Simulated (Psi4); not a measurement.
# B2PLYP/def2-SVPD (density fitting for correlation) run of C2H2ClO− (SMILES [O-]/C=C/Cl), part 2 of 2

Psi4 1.11. The steps go on from the part before.

**3. The distorted shape**

Contents of c2h2clo.inp:

```
memory 1600 mb

molecule {
  -1 1
  O      1.866978     0.213084     1.192701
  C      0.739708     0.141884     0.641591
  C     -0.452472     0.454894     1.201161
  Cl    -1.943292     0.296824     0.284311
  H      0.636570    -0.498150    -1.271130
  H     -0.618302     0.813724     2.201771
  symmetry c1
  no_reorient
  no_com
}

set {
  basis def2-SVPD
  reference rks
  puream true
  e_convergence 1e-09
  d_convergence 1e-08
  scf_type pk
  dft_radial_points 99
  dft_spherical_points 590
  num_frozen_docc 8
}

energy("b2plyp")
```

Launch:

```console
$ psi4 c2h2clo.inp c2h2clo.out -n 1
```

c2h2clo.out:

```text
Psi4 1.11 release

   => Loading Basis Set <=

    Name: DEF2-SVPD
    Role: ORBITAL
    Keyword: BASIS

         ---------------------------------------------------------
                                   SCF
                              RKS Reference
                        1 Threads,   1525 MiB Core
         ---------------------------------------------------------

  ==> Geometry <==

    Molecular point group: c1
    Full point group: C1

    Geometry (in Angstrom), charge = -1, multiplicity = 1:

       Center              X                  Y                   Z               Mass
    ------------   -----------------  -----------------  -----------------  -----------------
         O            1.866978000000     0.213084000000     1.192701000000    15.994914619570
         C            0.739708000000     0.141884000000     0.641591000000    12.000000000000
         C           -0.452472000000     0.454894000000     1.201161000000    12.000000000000
         CL          -1.943292000000     0.296824000000     0.284311000000    34.968852682000
         H            0.636570000000    -0.498150000000    -1.271130000000     1.007825032230
         H           -0.618302000000     0.813724000000     2.201771000000     1.007825032230

  Running in c1 symmetry.

  Rotational constants: A =      0.28326  B =      0.08433  C =      0.06498 [cm^-1]
  Rotational constants: A =   8491.86272  B =   2528.06475  C =   1948.10531 [MHz]
  Nuclear repulsion =  131.079667662671653

  Charge       = -1
  Multiplicity = 1
  Electrons    = 40
  Nalpha       = 20
  Nbeta        = 20

  ==> Algorithm <==

  SCF Algorithm Type is PK.
  DIIS enabled.
  MOM disabled.
  Fractional occupation disabled.
  Guess Type is SAD.
  Energy threshold   = 1.00e-09
  Density threshold  = 1.00e-08
  Integral threshold = 1.00e-12

  ==> Primary Basis <==

  Basis Set: DEF2-SVPD
    Blend: DEF2-SVPD
    Number of shells: 44
    Number of basis functions: 106
    Number of Cartesian functions: 114
    Spherical Harmonics?: true
    Max angular momentum: 2

  ==> DFT Potential <==

   => LibXC <=

    Version 7.1.2

   => Composite Functional: B2PLYP <=

    B2PLYP Double Hybrid Exchange-Correlation Functional

    Deriv               =              1
    GGA                 =           TRUE
    Meta                =          FALSE

    Exchange Hybrid     =           TRUE
    MP2 Hybrid          =           TRUE

   => Exchange Functionals <=

    0.4700     XC_GGA_X_B88

   => Exact (HF) Exchange <=

    0.5300               HF

   => Correlation Functionals <=

    0.7300     XC_GGA_C_LYP

   => MP2 Correlation <=

    0.2700       MP2

   => LibXC Density Thresholds  <==

    XC_GGA_C_LYP:  1.00E-14
    XC_GGA_X_B88:  1.00E-15

   => Molecular Quadrature <=

    Radial Scheme          =       TREUTLER
    Pruning Scheme         =           NONE
    Nuclear Scheme         =       TREUTLER

    Blocking Scheme        =         OCTREE
    BS radius alpha        =              1
    Pruning alpha          =              1
    Radial Points          =             99
    Spherical Points       =            590
    Total Points           =         337923
    Total Blocks           =           2530
    Max Points             =            256
    Max Functions          =            104
    Weights Tolerance      =       1.00E-15

  ==> Integral Setup <==

  Using in-core PK algorithm.
   Calculation information:
      Number of atoms:                   6
      Number of AO shells:              44
      Number of primitives:             76
      Number of atomic orbitals:       114
      Number of basis functions:       106

      Integral cutoff                 1.00e-12
      Number of threads:                 1

  Performing in-core PK
  Using 32165912 doubles for integral storage.
  We computed 468836 shell quartets total.
  Whereas there are 490545 unique shell quartets.

  ==> DiskJK: Disk-Based J/K Matrices <==

    J tasked:                  Yes
    K tasked:                  Yes
    wK tasked:                  No
    Memory [MiB]:              963
    Schwarz Cutoff:          1E-12

  Cached 16.7% of DFT collocation blocks in 0.143 [GiB].

  Minimum eigenvalue in the overlap matrix is 1.4390034279E-04.
  Reciprocal condition number of the overlap matrix is 1.8014558767E-05.
    Using symmetric orthogonalization.

  ==> Pre-Iterations <==

  SCF Guess: Superposition of Atomic Densities via on-the-fly atomic UHF (no occupation information).

   -------------------------
    Irrep   Nso     Nmo
   -------------------------
     A        106     106
   -------------------------
    Total     106     106
   -------------------------

  ==> Iterations <==

                        Total Energy        Delta E     RMS |[F,P]|

   @RKS iter SAD:  -611.30987695719443   -6.11310e+02   0.00000e+00
   @RKS iter   1:  -611.70263404837590   -3.92757e-01   6.70148e-03 ADIIS/DIIS
   @RKS iter   2:  -611.17826263922791    5.24371e-01   1.19079e-02 ADIIS/DIIS
   @RKS iter   3:  -611.98058136702741   -8.02319e-01   1.97277e-03 ADIIS/DIIS
   @RKS iter   4:  -611.99826790118379   -1.76865e-02   9.06482e-04 ADIIS/DIIS
   @RKS iter   5:  -612.00304968616933   -4.78178e-03   1.71703e-04 ADIIS/DIIS
   @RKS iter   6:  -612.00325175713112   -2.02071e-04   3.78836e-05 DIIS
   @RKS iter   7:  -612.00326357896517   -1.18218e-05   1.76225e-05 DIIS
   @RKS iter   8:  -612.00326547508701   -1.89612e-06   5.73523e-06 DIIS
   @RKS iter   9:  -612.00326570939399   -2.34307e-07   1.12157e-06 DIIS
   @RKS iter  10:  -612.00326572077722   -1.13832e-08   2.36844e-07 DIIS
   @RKS iter  11:  -612.00326572152107   -7.43853e-10   5.03160e-08 DIIS
   @RKS iter  12:  -612.00326572156746   -4.63842e-11   1.55627e-08 DIIS
   @RKS iter  13:  -612.00326572157371   -6.25278e-12   4.42562e-09 DIIS
  Energy and wave function converged.

  ==> Post-Iterations <==

   Electrons on quadrature grid:
      Ntotal   =   39.9999999294 ; deviation = -7.064e-08

    Orbital Energies [Eh]
    ---------------------

    Doubly Occupied:

       1A   -102.721848     2A    -19.539755     3A    -10.557069
       4A    -10.478907     5A     -9.750192     6A     -7.396616
       7A     -7.390315     8A     -7.390180     9A     -0.960911
      10A     -0.799781    11A     -0.623941    12A     -0.432372
      13A     -0.351094    14A     -0.325140    15A     -0.282904
      16A     -0.239083    17A     -0.228583    18A     -0.201959
      19A     -0.088509    20A     -0.071481

    Virtual:

      21A      0.168297    22A      0.194617    23A      0.216831
      24A      0.243223    25A      0.243406    26A      0.263735
      27A      0.264375    28A      0.281872    29A      0.294173
      30A      0.313339    31A      0.321794    32A      0.328384
      33A      0.384863    34A      0.392250    35A      0.417549
      36A      0.418951    37A      0.436704    38A      0.450445
      39A      0.455952    40A      0.460656    41A      0.491346
      42A      0.520666    43A      0.533797    44A      0.565743
      45A      0.582041    46A      0.588559    47A      0.614398
      48A      0.620584    49A      0.636427    50A      0.657669
      51A      0.677480    52A      0.694953    53A      0.725941
      54A      0.748613    55A      0.769080    56A      0.781142
      57A      0.814876    58A      0.848561    59A      0.872326
      60A      0.880200    61A      0.884864    62A      0.939763
      63A      0.956515    64A      1.041248    65A      1.085099
      66A      1.137026    67A      1.141863    68A      1.161284
      69A      1.211741    70A      1.222598    71A      1.239547
      72A      1.268815    73A      1.288828    74A      1.291996
      75A      1.306875    76A      1.326198    77A      1.431736
      78A      1.513854    79A      1.531828    80A      1.695909
      81A      1.702222    82A      1.788381    83A      1.813847
      84A      1.840310    85A      1.924043    86A      1.940200
      87A      1.982687    88A      2.098554    89A      2.122449
      90A      2.168012    91A      2.197326    92A      2.243279
      93A      2.263285    94A      2.322030    95A      2.426509
      96A      2.471888    97A      2.618179    98A      2.680901
      99A      2.841220   100A      3.059975   101A      3.214239
     102A      3.230202   103A      3.391510   104A      3.482877
     105A      3.703407   106A      4.058640

    Final Occupation by Irrep:
              A
    DOCC [    20 ]
    NA   [    20 ]
    NB   [    20 ]

  @RKS Final Energy:  -612.00326572157371

   => Energetics <=

    Nuclear Repulsion Energy =            131.0796676626716533
    One-Electron Energy =               -1109.9570654401959473
    Two-Electron Energy =                 389.9926207209607583
    DFT Exchange-Correlation Energy =     -23.1184886650102470
    Empirical Dispersion Energy =           0.0000000000000000
    VV10 Nonlocal Energy =                  0.0000000000000000
    Total Energy =                       -612.0032657215737117

Computation Completed

Properties will be evaluated at   0.000000,   0.000000,   0.000000 [a0]

Properties computed using the SCF density matrix

 Multipole Moments:

 ------------------------------------------------------------------------------------
     Multipole            Electronic (a.u.)      Nuclear  (a.u.)        Total (a.u.)
 ------------------------------------------------------------------------------------

 L = 1.  Multiply by 2.5417464519 to convert [e a0] to [Debye]
 Dipole X            :         30.1365902          -30.9130017           -0.7764115
 Dipole Y            :        -20.1993204           20.1197667           -0.0795537
 Dipole Z            :        -50.2890929           49.8170508           -0.4720421
 Magnitude           :                                                    0.9121224

 ------------------------------------------------------------------------------------

	total time  =         32 seconds =       0.53 minutes

   => Loading Basis Set <=

    Name: (DEF2-SVPD AUX)
    Role: RIFIT
    Keyword: DF_BASIS_MP2

	 --------------------------------------------------------
	                          DF-MP2
	      2nd-Order Density-Fitted Moller-Plesset Theory
	              RMP2 Wavefunction,   1 Threads

	 --------------------------------------------------------

   => Auxiliary Basis Set <=

  Basis Set: (DEF2-SVPD AUX)
    Blend: DEF2-SVPD-RI
    Number of shells: 102
    Number of basis functions: 316
    Number of Cartesian functions: 368
    Spherical Harmonics?: true
    Max angular momentum: 3

	 --------------------------------------------------------
	                 NBF =   106, NAUX =   316
	 --------------------------------------------------------
	   CLASS    FOCC     OCC    AOCC    AVIR     VIR    FVIR
	   PAIRS       8      20      12      86      86       0
	 --------------------------------------------------------

	-----------------------------------------------------------
	 ==================> DF-MP2 Energies <====================
	-----------------------------------------------------------
	 Reference Energy          =    -612.0032657215737117 [Eh]
	 Singles Energy            =      -0.0000000000000000 [Eh]
	 Same-Spin Energy          =      -0.2190806869227387 [Eh]
	 Opposite-Spin Energy      =      -0.6054416676988794 [Eh]
	 Correlation Energy        =      -0.8245223546216180 [Eh]
	 Total Energy              =    -612.8277880761953611 [Eh]
	-----------------------------------------------------------
	 ================> DF-SCS-MP2 Energies <==================
	-----------------------------------------------------------
	 SCS Same-Spin Scale       =       0.3333333333333333 [-]
	 SCS Opposite-Spin Scale   =       1.2000000000000000 [-]
	 SCS Same-Spin Energy      =      -0.0730268956409129 [Eh]
	 SCS Opposite-Spin Energy  =      -0.7265300012386553 [Eh]
	 SCS Correlation Energy    =      -0.7995568968795682 [Eh]
	 SCS Total Energy          =    -612.8028226184533196 [Eh]
	-----------------------------------------------------------

    B2PLYP Energy Summary
    ---------------------
    DFT Reference Energy                  =  -612.0032657215737117
    Scaled MP2 Correlation                =    -0.2226210357478369
    @Final double-hybrid DFT total energy =  -612.2258867573215184

	total time  =          0 seconds =       0.00 minutes

    Psi4 run time: 0:00:32.20
```

Run time: 35 s. Hardware: 1 thread of Intel Xeon Platinum 8175M at 2.50GHz (Skylake/Cascade Lake), shared host; peak memory 0.61 GiB.

**4. Summary of results**

What follows sums up all 2 parts.

Level: B2PLYP/def2-SVPD (density fitting for correlation), 8 core orbitals frozen.

```
                                                              quantity          value
                                             first shape: total energy  -612.31757 Eh
                        first shape: HOMO energy (SCF part's orbitals)       -1.02 eV
                        first shape: LUMO energy (SCF part's orbitals)        5.33 eV
    first shape: HOMO–LUMO gap (to an unbound level, set by the basis)        6.36 eV
                                         distorted shape: total energy  -612.22589 Eh
                    distorted shape: HOMO energy (SCF part's orbitals)       -1.95 eV
                    distorted shape: LUMO energy (SCF part's orbitals)        4.58 eV
distorted shape: HOMO–LUMO gap (to an unbound level, set by the basis)        6.52 eV
     energy change with the C2–H5 bond stretched from 1.122 to 2.020 Å       2.495 eV
```

With the C2–H5 bond stretched from 1.122 to 2.020 Å the energy rises by 2.49 eV (241 kJ/mol). The first shape isn't relaxed at this level, so the change isn't measured from a minimum.
